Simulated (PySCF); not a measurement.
Gas-phase reaction: 2 BH2Cl + 5 t-C2H2Cl2 = 2 BCl2 + C6H6 + 4 CH2Cl2

Method: PySCF energies (xtb for GFN2) plus ideal-gas RRHO corrections (1 bar). † marks an energy on the PBE0/def2-TZVP geometry and frequencies; other levels use their own. MP2 and CCSD(T) freeze the core. Open shells (unrestricted): BCl2 (multiplicity 2); the rest are closed-shell singlets. GFN2 has no spin-polarisation term. BH2Cl: computed as isolated molecules; such fragments, hydroxides, amides, oligomers or adducts are transient or little studied in the gas. MP2 isn't extrapolated to the basis-set limit; its ΔH°(298 K) is -256.4 kJ in def2-SVP and -242.6 kJ in def2-TZVPP. CCSD(T) isn't extrapolated to the basis-set limit. The harmonic model lacks anharmonicity and excited electronic states, which grow with temperature; levels with a mode under 35 cm⁻¹ are left out.

```json
[
 {"level": "CCSD(T)/def2-SVP†", "ΔE electronic, kJ": "-247", "ΔH°(298 K), kJ": "-214", "ΔS°(298 K), J/K": "-29", "ΔG°(1400 K), kJ": "-148"},
 {"level": "GFN2-xTB", "ΔE electronic, kJ": "34", "ΔH°(298 K), kJ": "62", "ΔS°(298 K), J/K": "-31", "ΔG°(1400 K), kJ": "130"},
 {"level": "HF/def2-TZVP†", "ΔE electronic, kJ": "-325", "ΔH°(298 K), kJ": "-293", "ΔS°(298 K), J/K": "-29", "ΔG°(1400 K), kJ": "-226"},
 {"level": "MP2/def2-SVP†", "ΔE electronic, kJ": "-289", "ΔH°(298 K), kJ": "-256", "ΔS°(298 K), J/K": "-29", "ΔG°(1400 K), kJ": "-190"},
 {"level": "MP2/def2-TZVPP†", "ΔE electronic, kJ": "-275", "ΔH°(298 K), kJ": "-243", "ΔS°(298 K), J/K": "-29", "ΔG°(1400 K), kJ": "-176"},
 {"level": "PBE/def2-TZVP†", "ΔE electronic, kJ": "-249", "ΔH°(298 K), kJ": "-216", "ΔS°(298 K), J/K": "-29", "ΔG°(1400 K), kJ": "-150"},
 {"level": "PBE0/def2-TZVP", "ΔE electronic, kJ": "-281", "ΔH°(298 K), kJ": "-249", "ΔS°(298 K), J/K": "-29", "ΔG°(1400 K), kJ": "-182"},
 {"level": "LDA/def2-TZVP†", "ΔE electronic, kJ": "-260", "ΔH°(298 K), kJ": "-228", "ΔS°(298 K), J/K": "-29", "ΔG°(1400 K), kJ": "-161"},
 {"level": "ωB97M-V/def2-TZVP†", "ΔE electronic, kJ": "-237", "ΔH°(298 K), kJ": "-204", "ΔS°(298 K), J/K": "-29", "ΔG°(1400 K), kJ": "-138"}
]
```
ΔH° is lowest at HF/def2-TZVP† and highest at GFN2-xTB. No reference value is set beside these.
